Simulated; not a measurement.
How far each method lies from UCCSDT(Q) for [OH···H···O], triplet

Geometry: a point of a hydrogen-transfer path between rigid fragments, not a stationary point.

```xyz
4

O    -1.2068   -0.0275    0.0000
H    -1.4562    0.8991    0.0000
H    -0.2473   -0.0275    0.0000
O     1.3142   -0.0275    0.0000
```

Basis cc-pVDZ. Only valence electrons are correlated (noble-gas cores frozen), which leaves 14 electrons in 36 orbitals. Prefix R: restricted or restricted open-shell reference; prefix U: unrestricted. Active spaces: pair = (4e, 4o) about the gap; valence = (14e, 10o) chosen from the atoms' valence shells.

Full CI isn't at hand for all of this; UCCSDT(Q) serves as the reference, and is uncertain by about the last step of the cluster series. The frozen core follows each run's orbitals, which can shift R against U totals by a few meV.

For open shells CISD is restricted-active-space CI with the open shells as a complete middle space.

The UHF ⟨S²⟩ is 2.006, the T1 diagnostic (RCCSD) is 0.0189 and the largest doubles amplitude (RCCSD) is 0.035. The T1 diagnostic (UCCSD) is 0.0147.

```json
{"level": "UHF", "E − E(RHF) (eV)": "-0.1448"}
{"level": "RMP2", "E − E(RHF) (eV)": "-8.4951"}
{"level": "UMP2", "E − E(RHF) (eV)": "-8.5006"}
{"level": "RCCSD", "E − E(RHF) (eV)": "-9.1625"}
{"level": "UCCSD", "E − E(RHF) (eV)": "-9.1649"}
{"level": "RCCSD(T)", "E − E(RHF) (eV)": "-9.2807"}
{"level": "UCCSD(T)", "E − E(RHF) (eV)": "-9.2825"}
```

**Question.** Estimate how far UCCSDT(Q) in cc-pVDZ lies from RCCSD(T). The table doesn't fix it; the size of (T) and the diagnostics are the guide.

**Answer.** UCCSDT(Q) in cc-pVDZ lies 0.62 kcal/mol below RCCSD(T), which is 23 % of the (T) step (-2.73 kcal/mol). The diagnostics are small and one determinant leads, so the series closes fast and only a small part of (T) is left.

The other levels:

```json
{"level": "CISD", "E − E(UCCSDT(Q)) (kcal/mol)": "16.59", "share of correlation (%)": "92.27", "wall time": "4.9 s"}
{"level": "BCCD(T)", "E − E(UCCSDT(Q)) (kcal/mol)": "0.61", "share of correlation (%)": "99.72", "wall time": "6.5 s"}
{"level": "RCCSDT", "E − E(UCCSDT(Q)) (kcal/mol)": "0.39", "share of correlation (%)": "99.82", "wall time": "–"}
{"level": "UCCSDT", "E − E(UCCSDT(Q)) (kcal/mol)": "0.36", "share of correlation (%)": "99.83", "wall time": "–"}
{"level": "RCCSDT(Q)", "E − E(UCCSDT(Q)) (kcal/mol)": "0.04", "share of correlation (%)": "99.98", "wall time": "49 s"}
{"level": "CASSCF (pair space)", "E − E(UCCSDT(Q)) (kcal/mol)": "201.49", "share of correlation (%)": "6.13", "wall time": "–"}
{"level": "NEVPT2 (pair space)", "E − E(UCCSDT(Q)) (kcal/mol)": "18.05", "share of correlation (%)": "91.59", "wall time": "1.7 s"}
{"level": "MRCISD (pair space)", "E − E(UCCSDT(Q)) (kcal/mol)": "14.63", "share of correlation (%)": "93.18", "wall time": "–"}
{"level": "MRCISD+Q (pair space)", "E − E(UCCSDT(Q)) (kcal/mol)": "1.26", "share of correlation (%)": "99.41", "wall time": "2.2 s"}
{"level": "CASSCF (valence space)", "E − E(UCCSDT(Q)) (kcal/mol)": "182.25", "share of correlation (%)": "15.09", "wall time": "–"}
{"level": "NEVPT2 (valence space)", "E − E(UCCSDT(Q)) (kcal/mol)": "31.00", "share of correlation (%)": "85.56", "wall time": "3.5 s"}
{"level": "MRCISD (valence space)", "E − E(UCCSDT(Q)) (kcal/mol)": "11.81", "share of correlation (%)": "94.50", "wall time": "–"}
{"level": "MRCISD+Q (valence space)", "E − E(UCCSDT(Q)) (kcal/mol)": "0.94", "share of correlation (%)": "99.56", "wall time": "7.5 s"}
```

The correlation energy at UCCSDT(Q), counted from RHF, is -9.308 eV. That run took 41 s on 1 thread of AMD EPYC 7R43, shared host.

Times hold each run's SCF and search for its determinant on a shared host, so for small cases they say little of a method's own cost; they ran on 1 thread of AMD EPYC 7R43.

Natural occupations of CASSCF (valence space) about the gap: 1.999 1.982 1.978 1.000 1.000 0.023 0.019; effectively unpaired electrons, Σ n²(2−n)², 2.01.
